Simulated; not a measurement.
Debugging the interaction energy of a dimer with the counterpoise correction of CH₄N₂, SMILES N=CN (the Python package of the program (0.2.0)).

Script `dimer_ch4n2.py`:
```python
# -*- coding: utf-8 -*-
'''Interaction energy of two CH4N2 molecules, with the counterpoise correction.'''

import dft as az

FIRST = [
    ('N', (-0.8862, -0.858, -0.5529)),
    ('C', (-0.218, 0.185, -0.2154)),
    ('N', (0.94, 0.0446, 0.3957)),
    ('H', (-1.7111, -0.4672, -1.0343)),
    ('H', (-0.5065, 1.2281, -0.4161)),
    ('H', (1.2303, 0.7704, 1.0804)),
    ('H', (1.1518, -0.9031, 0.7424)),
]
SECOND = [
    ('N', (-1.0099, -1.3918, 4.4638)),
    ('C', (-0.4263, -1.8182, 3.4028)),
    ('N', (-0.4883, -3.0976, 3.0971)),
    ('H', (-0.8365, -0.3749, 4.439)),
    ('H', (0.119, -1.1991, 2.6741)),
    ('H', (0.3153, -3.5275, 2.5978)),
    ('H', (-0.8436, -3.719, 3.8393)),
]

def energy(atoms, ghosts=()):
    molecule = az.Crystal.molecule()
    for symbol, xyz in atoms:
        molecule = molecule.atom(symbol, xyz)
    calc = (
        molecule.calculation()
        .basis(gaussian='def2-SVP')
        .correlation('MP2')
    )
    deck = calc.input()
    if ghosts:
        deck = deck.set(az.key.basis.gaussian.ghost_atoms, [{'symbol': s, 'position_ang': list(xyz)} for s, xyz in ghosts])
    return az.Session.from_dict(deck).plan().execute().report['total_energy']

# monomers in their own basis and in the basis of the dimer
both = energy(FIRST + SECOND)
alone = energy(FIRST) + energy(SECOND)
ghosted = energy(FIRST, SECOND) + energy(SECOND, FIRST)
print(f'dimer {both:.6f} eV')
print(f'interaction, uncorrected   {(both - alone):8.3f} eV')
print(f'interaction, counterpoise  {(both - ghosted):8.3f} eV')
print(f'basis-set superposition    {(alone - ghosted):8.3f} eV')
```

```console
$ python dimer_ch4n2.py
Traceback (most recent call last):
  File "dimer_ch4n2.py", line 40, in <module>
    both = energy(FIRST + SECOND)
  File "dimer_ch4n2.py", line 37, in energy
    return az.Session.from_dict(deck).plan().execute().report['total_energy']
           ~~~~~~~~~~~~~~~~~~~~~~~~~~~~~~~~~~~~~~~~~~~~~~~~~~^^^^^^^^^^^^^^^^
KeyError: 'total_energy'
$ echo $?
1
```

Why does it end like this?

The fault: the report has no such key (the free energy stands under free_energy_ev). The correction:

```diff
--- before
+++ after
@@ -36,3 +36,3 @@
         deck = deck.set(az.key.basis.gaussian.ghost_atoms, [{'symbol': s, 'position_ang': list(xyz)} for s, xyz in ghosts])
-    return az.Session.from_dict(deck).plan().execute().report['total_energy']
+    return az.Session.from_dict(deck).plan().execute().report['free_energy_ev']
```

After the fix:

`python dimer_ch4n2.py` gives:
```text
dimer -8132.597624 eV
interaction, uncorrected     -0.023 eV
interaction, counterpoise     0.044 eV
basis-set superposition       0.067 eV
```

Caveats:
- Total energies depend on the basis set; only differences at equal settings carry meaning.
- The dimer is a generated trial pose of unrelaxed monomers, not a minimum, so the figure is no binding energy, and the basis set is small.
- Wall time of the script: 6.8 s on 1 thread of Arm Neoverse V1, on a shared host, peak memory 0.28 GiB.
